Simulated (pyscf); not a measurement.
H₃Si–GaH–PH₂ → H₂P–Ga [singlet] + SiH₄, a 1,1-elimination (singlet surface; Ga–Si, Ga–H broken, H–Si formed). Single points on ωB97X-D3(BJ)/def2-SVP structures (PySCF, gas phase). MP2 and CC: frozen core, UHF for open shells. ΔMP2 is the change of the MP2 total energy from the triple- to the quadruple-zeta basis. Energies in kcal/mol from the reactant's lowest minimum found.

Small-basis levels: PySCF, no dispersion term, spherical d functions. AM1 to PM7: differences of heats of formation from MOPAC. GFN2-xTB: tblite. Cost: rough CPU time at the saddle relative to B3LYP/6-31G*+LANL2DZ, from one job on a shared machine.

```json
[
 {"level": "HF/STO-3G", "barrier": "87.9", "reaction energy": "+74.2", "cost": "0.1"},
 {"level": "HF/3-21G", "barrier": "61.6", "reaction energy": "+20.1", "cost": "0.10"},
 {"level": "HF/6-31G*+LANL2DZ", "barrier": "52.3", "reaction energy": "+10.1", "cost": "0.1"},
 {"level": "PBE/6-31G*+LANL2DZ", "barrier": "35.9", "reaction energy": "+17.9", "cost": "1"},
 {"level": "B3LYP/STO-3G", "barrier": "62.6", "reaction energy": "+69.9", "cost": "3"},
 {"level": "B3LYP/LANL2DZ", "barrier": "49.7", "reaction energy": "+15.8", "cost": "0.6"},
 {"level": "B3LYP/6-31G*+LANL2DZ", "barrier": "41.1", "reaction energy": "+14.1", "cost": "1"},
 {"level": "B3LYP/6-311+G**+LANL2DZ", "barrier": "41.0", "reaction energy": "+13.2", "cost": "2"},
 {"level": "PBE/def2-SVP", "barrier": "32.9", "reaction energy": "+16.4", "cost": "2"},
 {"level": "GFN2-xTB", "barrier": "25.6", "reaction energy": "-2.5", "cost": "–"},
 {"level": "PM3", "barrier": "18.1", "reaction energy": "-4.1", "cost": "–"},
 {"level": "PM6", "barrier": "47.6", "reaction energy": "+100.8", "cost": "–"},
 {"level": "CCSD(T)/def2-TZVPP + ΔMP2(QZVPP)", "barrier": "37.7", "reaction energy": "+16.8", "cost": "–"}
]
```

Against the last row the barrier runs from -19.6 (PM3) to +50.2 kcal/mol (HF/STO-3G). At B3LYP/STO-3G, PM6 this geometry lies under one side, so the entry may be no barrier of that level: it is a single point on another level's saddle. CCSD(T)/def2-TZVPP + ΔMP2(QZVPP) has limits of its own. On the product side the descent ends in a complex (not fully relaxed), 4.8 kcal/mol under the separated species and 24.8 kcal/mol under the saddle at ωB97X-D3(BJ)/def2-TZVP. At ωB97X-D3(BJ) the barrier from the zero used here is 40.6 kcal/mol. This is the saddle that the search found; another between the same sides may lie lower. The CCSD(T) − MP2 part came from the unnamed code, without density fitting, on the same reference. The frozen core leaves the outer d or s,p core shells of the metals and heavy elements correlated in the MP2 and CC values, and def2-TZVPP describes them poorly, which can shift differences by a few kcal/mol. In the def2 sets elements up to Kr have no core potential.
